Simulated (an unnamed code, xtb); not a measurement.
## Two isomers of C4H9Cl

We compare X, `CC[C@H](C)Cl`, a singlet, with Y, `CC(C)(C)Cl`, a singlet. Both are isolated molecules in the gas phase, relaxed with B3LYP-D3(BJ)/def2-SVP, each in the lowest conformer that the search found.

X (Å):

```yaml
atoms:
  - { symbol: C, position_ang: [0.6035, 1.4890, 1.5888] }
  - { symbol: C, position_ang: [0.7676, 1.7184, 0.0893] }
  - { symbol: C, position_ang: [0.5563, 0.4790, -0.7736] }
  - { symbol: C, position_ang: [0.8167, 0.7172, -2.2513] }
  - { symbol: Cl, position_ang: [-1.1583, -0.1378, -0.5710] }
  - { symbol: H, position_ang: [0.7868, 2.4166, 2.1524] }
  - { symbol: H, position_ang: [-0.4136, 1.1404, 1.8206] }
  - { symbol: H, position_ang: [1.3116, 0.7272, 1.9550] }
  - { symbol: H, position_ang: [0.0772, 2.5065, -0.2573] }
  - { symbol: H, position_ang: [1.7889, 2.0834, -0.1242] }
  - { symbol: H, position_ang: [1.1833, -0.3462, -0.4031] }
  - { symbol: H, position_ang: [0.1599, 1.5114, -2.6383] }
  - { symbol: H, position_ang: [0.6385, -0.1951, -2.8379] }
  - { symbol: H, position_ang: [1.8638, 1.0294, -2.4002] }
```

Y (Å):

```xyz
14

C    -1.7444    0.5011    0.8010
C    -0.2331    0.6304    0.9634
C     0.5096   -0.5152    0.2830
C     0.2726    1.9909    0.4942
Cl    0.1299    0.5120    2.7756
H    -2.1005   -0.4643    1.1885
H    -2.0083    0.5664   -0.2680
H    -2.2679    1.3053    1.3380
H     0.1694   -1.4878    0.6673
H     0.3213   -0.4844   -0.8033
H     1.5935   -0.4357    0.4504
H     1.3547    2.0881    0.6635
H    -0.2370    2.8057    1.0286
H     0.0768    2.1060   -0.5852
```

Question: Estimate which is lower in electronic energy at CCSD(T)/def2-SVP + ΔMP2/def2-TZVPP, and by roughly how much.

Answer: The CCSD(T)/def2-SVP + ΔMP2/def2-TZVPP calculation puts structure Y lower, by 3.1 kcal/mol.

The same difference at several levels:

| level | geometry | E(Y) − E(X) (kcal/mol) | departure from the last row (kcal/mol) | job, with rough time for the two |
| --- | --- | --- | --- | --- |
| GFN2-xTB | GFN2-xTB | −3.9 | −0.7 | optimisation |
| HF/STO-3G | GFN2-xTB | −1.3 | +1.8 | single point, 0.32 s |
| r2SCAN-D4/def2-SVP | GFN2-xTB | −2.8 | +0.3 | single point, 4.8 s |
| B3LYP-D3(BJ)/def2-SVP | B3LYP-D3(BJ)/def2-SVP | −2.0 | +1.1 | optimisation, 32 s |
| HF/def2-SVP | B3LYP-D3(BJ)/def2-SVP | −1.5 | +1.6 | part of the CCSD(T) run |
| MP2/def2-SVP | B3LYP-D3(BJ)/def2-SVP | −3.6 | −0.5 | part of the CCSD(T) run |
| CCSD(T)/def2-SVP | B3LYP-D3(BJ)/def2-SVP | −3.2 | −0.1 | single point |
| CCSD(T)/def2-SVP + ΔMP2/def2-TZVPP | B3LYP-D3(BJ)/def2-SVP | −3.1 |  | single point, 51 s |

As drawn, both hold the same kinds of bond in the same numbers. Structure X has 2 methyl groups, Y 3.

None of the levels shown reverses the order. The largest departure from CCSD(T)/def2-SVP + ΔMP2/def2-TZVPP is that of HF/STO-3G, 1.8 kcal/mol. The last row adds to CCSD(T) the change of the MP2 difference between the two basis sets, here +0.1 kcal/mol.

With harmonic frequencies from B3LYP-D3(BJ)/def2-SVP (ideal gas, rigid rotor, one conformer each, 298.15 K, 1 atm): the zero-point term adds −0.5 kcal/mol; ΔH is −3.7 and ΔG −2.6 kcal/mol.

The correlated steps freeze 9 core orbitals. Mirror images aren't counted in ΔG. Run with the unnamed code, xtb 6.7.1; the last row on 2 threads of Arm Neoverse V2 on a shared host.
